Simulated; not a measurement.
Reaction: CH2O (formaldehyde, SMILES C=O) → CH2O+ (parent SMILES C=O, doublet) + e-
Each species at its own B3LYP-D3(BJ)/def2-TZVP minimum.

Total energies in hartree. Open shells are spin-unrestricted; no spin-orbit coupling. Correlated methods leave the cores frozen. No relativity. The UHF reference of CH2O+ (parent SMILES C=O, doublet) is spin-contaminated (<S^2> up to 0.04 over the pure value in the sets run).

| species | HF/cc-pVTZ | CCSD(T)/cc-pVTZ | HF/cc-pVQZ | CCSD(T)/cc-pVQZ | CCSDT(Q)/cc-pVTZ |
|---|---|---|---|---|---|
| 1: CH2O (formaldehyde, SMILES C=O) | -113.91209 | -114.33369 | -113.92111 | -114.36890 | -114.33486 |
| 2: CH2O+ (parent SMILES C=O, doublet) | -113.56586 | -113.93703 | -113.57412 | -113.96796 | -113.93893 |

Task: Work out the adiabatic ionisation energy (0 K, harmonic B3LYP-D3(BJ) zero-point energies) in eV: take Hartree-Fock from cc-pVQZ, extrapolate the CCSD(T) correlation energy as X^-3 (X = 3, 4), and add CCSDT(Q) - CCSD(T) in cc-pVTZ. The further terms named in the bracket sum to -0.00268 hartree. 1 hartree = 27.211 eV.

Result: 
Species 1: correlation (64·(-0.44779) - 27·(-0.42160))/37 = -0.46690; step -0.00117; E1 = -113.92111 + (-0.46690) + (-0.00117) = -114.38918
Species 2: correlation (64·(-0.39384) - 27·(-0.37117))/37 = -0.41038; step -0.00190; E2 = -113.57412 + (-0.41038) + (-0.00190) = -113.98640
-1·E1 +1·E2 -0.00268 = 0.40010 hartree = 10.89 eV. Measured: 10.88 eV (CCCBDB table in ASE). The composite differs from it by +0.01 eV; core, relativistic and spin-orbit terms are not in it.
